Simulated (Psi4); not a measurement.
# SiH3O2 (SMILES [O][SiH2]O): UB3LYP/6-31G(d) (Cartesian functions)

Aim: the vertical ionisation energy of SiH3O2 at UB3LYP/6-31G* (Cartesian functions), from 2 runs. 

The results are computed with Psi4 1.11.

## 1. Starting point

SiH3O2: 6 atoms, total charge 0, spin state doublet. SMILES: `[O][SiH2]O`. The shape is that of a PBE0-D4/def2-TZVP optimisation. This is one conformer, not always the lowest.

Bond lengths: O1–Si2 1.647 Å, Si2–O3 1.632 Å, Si2–H4 1.494 Å, Si2–H5 1.479 Å, O3–H6 0.959 Å. Angles: O1–Si2–O3 117.2°, O1–Si2–H4 98.3°, O1–Si2–H5 110.2°, O3–Si2–H4 112.7°, O3–Si2–H5 105.0°, Si2–O3–H6 119.0°, H4–Si2–H5 113.8°.

## 2. Energy and forces at UB3LYP/6-31G(d) (Cartesian functions)

job.dat

```
memory 1600 MB

molecule {
  0 2
  O     -3.15943311    -0.92653272     0.21013755
  Si    -0.38833872     0.30311207    -0.49775386
  O      1.79467290     0.20824782     1.67902166
  H      0.22109796    -1.32337521    -2.72441815
  H     -0.66801819     3.01260139    -1.12249732
  H      2.27976560    -1.39518480     2.36801581
  units au
  symmetry c1
  no_reorient
  no_com
}

set {
  basis                6-31G*
  reference            uks
  puream               false
  e_convergence        1e-09
  d_convergence        1e-08
  scf_type             pk
  dft_radial_points    99
  dft_spherical_points 590
  maxiter              200
}

e_tot, wfn = gradient('b3lyp', return_wfn=True)
print_variables()
```

Started as:

```bash
$ psi4 -i job.dat -o job.out -n 1
```

job.out, shortened:

```text
[...]
  Running in c1 symmetry.
[...]
  Nuclear repulsion =  110.735256139634899
[...]
  Multiplicity = 2
[...]
  Nalpha       = 17
  Nbeta        = 16
[...]
    Number of basis functions: 55
[...]
   @UKS iter   1:  -441.36387176070957   -2.53749e-01   1.64799e-02 DIIS/ADIIS
[...]
   @UKS iter  18:  -441.73186427281360   -4.14957e-12   4.60172e-09 DIIS
[...]
   @S^2 Observed:                7.538021648E-01
[...]
    Orbital Energies [Eh]
    ---------------------
    Alpha Occupied:
       1A    -66.175952     2A    -19.201336     3A    -19.167793
       4A     -5.322466     5A     -3.681926     6A     -3.681343
       7A     -3.680086     8A     -1.024565     9A     -0.986352
      10A     -0.580189    11A     -0.484332    12A     -0.431381
      13A     -0.407748    14A     -0.388199    15A     -0.351959
      16A     -0.335861    17A     -0.327025
    Alpha Virtual:
      18A      0.027453    19A      0.047070    20A      0.107208
      21A      0.124846    22A      0.138697    23A      0.180352
      24A      0.218056    25A      0.311794    26A      0.350901
[...]
  @UKS Final Energy:  -441.73186427281360
   => Energetics <=
    Nuclear Repulsion Energy =            110.7352561396348989
    One-Electron Energy =                -830.3694252772670552
    Two-Electron Energy =                 309.5826145095579136
    DFT Exchange-Correlation Energy =     -31.6803096447393351
    Empirical Dispersion Energy =           0.0000000000000000
    VV10 Nonlocal Energy =                  0.0000000000000000
    Total Energy =                       -441.7318642728135956
[...]
 Multipole Moments:
 ------------------------------------------------------------------------------------
     Multipole            Electronic (a.u.)      Nuclear  (a.u.)        Total (a.u.)
 ------------------------------------------------------------------------------------
 L = 1.  Multiply by 2.5417464519 to convert [e a0] to [Debye]
 Dipole X            :         15.1147447          -14.5219784            0.5927663
 Dipole Y            :          0.9199116           -1.2086688           -0.2887572
 Dipole Z            :         -6.7292675            6.6658200           -0.0634475
 Magnitude           :                                                    0.6624033
[...]
  -Total Gradient:
     Atom            X                  Y                   Z
    ------   -----------------  -----------------  -----------------
       1        0.008970142483     0.004061003094    -0.001686764025
       2        0.000602215266    -0.003146186915     0.007698889571
       3       -0.006844027168    -0.008233250734    -0.005373130997
       4       -0.000041846909     0.000044447308     0.001445143878
       5       -0.000609649366    -0.000424478755     0.000780577977
       6       -0.002069157870     0.007721520669    -0.002867316541
[...]
```

Wall time 21 s (1 thread of Intel Xeon Platinum 8375C at 2.90GHz (Ice Lake), shared host); peak memory 0.73 GiB.

## 3. The singlet cation

calc.py

```python
import psi4

psi4.set_memory('1600 MB')
psi4.set_num_threads(1)
psi4.set_output_file('psi4.out', False)

m = psi4.geometry("""
1 1
O     -3.15943311    -0.92653272     0.21013755
Si    -0.38833872     0.30311207    -0.49775386
O      1.79467290     0.20824782     1.67902166
H      0.22109796    -1.32337521    -2.72441815
H     -0.66801819     3.01260139    -1.12249732
H      2.27976560    -1.39518480     2.36801581
units bohr
symmetry c1
no_reorient
no_com
""")

psi4.set_options({
    'basis': '6-31G*',
    'puream': False,
    'e_convergence': 1e-09,
    'd_convergence': 1e-08,
    'scf_type': 'pk',
    'dft_radial_points': 99,
    'dft_spherical_points': 590,
})

e, wfn = psi4.gradient('b3lyp', return_wfn=True)
psi4.oeprop(wfn, 'WIBERG_LOWDIN_INDICES', 'MAYER_INDICES', 'DIPOLE', title='B3LYP')
print('gradient / Eh bohr^-1')
print(e.np.round(6))
print(f'energy = {wfn.energy():.10f} Eh')
```

Started as:

```bash
$ python calc.py
```

psi4.out, shortened:

```text
[...]
  Running in c1 symmetry.
[...]
  Nuclear repulsion =  110.735256139634899
[...]
  Multiplicity = 1
[...]
  Nalpha       = 16
  Nbeta        = 16
[...]
    Number of basis functions: 55
[...]
   @RKS iter   1:  -440.98869551717678    1.21428e-01   1.45502e-02 ADIIS/DIIS
[...]
   @RKS iter  18:  -441.28111202030698   -4.54747e-13   6.54960e-09 DIIS
[...]
  @RKS Final Energy:  -441.28111202030698
   => Energetics <=
    Nuclear Repulsion Energy =            110.7352561396348989
    One-Electron Energy =                -821.0708075016442535
    Two-Electron Energy =                 300.3910886218446308
    DFT Exchange-Correlation Energy =     -31.3366492801422147
    Empirical Dispersion Energy =           0.0000000000000000
    VV10 Nonlocal Energy =                  0.0000000000000000
    Total Energy =                       -441.2811120203069777
[...]
  -Total Gradient:
     Atom            X                  Y                   Z
    ------   -----------------  -----------------  -----------------
       1       -0.004455758711     0.001587761599     0.019959293351
       2       -0.000558091534    -0.012552659420    -0.050067339307
       3        0.001204122975    -0.004117640853     0.027904653381
       4        0.004326583154     0.013381096645     0.012192224912
       5        0.007310523271    -0.010859327048     0.007994322075
       6       -0.007818647105     0.012585195440    -0.017985177525
[...]
 Multipole Moments:
 ------------------------------------------------------------------------------------
     Multipole            Electronic (a.u.)      Nuclear  (a.u.)        Total (a.u.)
 ------------------------------------------------------------------------------------
 L = 1.  Multiply by 2.5417464519 to convert [e a0] to [Debye]
 Dipole X            :         14.6140588          -14.5219784            0.0920804
 Dipole Y            :          0.9688687           -1.2086688           -0.2398001
 Dipole Z            :         -7.2762042            6.6658200           -0.6103842
 Magnitude           :                                                    0.6622324
[...]
```

Standard output:

```text
gradient / Eh bohr^-1
[[-0.004456  0.001588  0.019959]
 [-0.000558 -0.012553 -0.050067]
 [ 0.001204 -0.004118  0.027905]
 [ 0.004327  0.013381  0.012192]
 [ 0.007311 -0.010859  0.007994]
 [-0.007819  0.012585 -0.017985]]
energy = -441.2811120203 Eh
```

Wall time 14 s (1 thread of Intel Xeon Platinum 8375C at 2.90GHz (Ice Lake), shared host); peak memory 0.72 GiB.

## 4. Results

At UB3LYP/6-31G* (Cartesian functions):

```
                                          quantity          value
                      doublet SiH3O2: total energy  -441.73186 Eh
                     doublet SiH3O2: dipole moment         1.68 D
doublet SiH3O2: HOMO energy (highest over α and β)       -8.54 eV
 doublet SiH3O2: LUMO energy (lowest over α and β)       -4.84 eV
                              doublet SiH3O2: ⟨S²⟩          0.754
          doublet SiH3O2: largest force on an atom     0.616 eV/Å
                      singlet cation: total energy  -441.28111 Eh
                       singlet cation: HOMO energy      -16.21 eV
                       singlet cation: LUMO energy      -14.61 eV
                     singlet cation: HOMO–LUMO gap        1.61 eV
          singlet cation: largest force on an atom     2.654 eV/Å
vertical ionisation energy (to the singlet cation)      12.266 eV
```

**Reading.** The vertical ionisation energy comes to 12.27 eV (283 kcal/mol). The largest force (doublet SiH3O2) is 0.62 eV/Å: the shape isn't a stationary point for this species at this level. Only the singlet of the ionised species was computed; a triplet could lie lower.
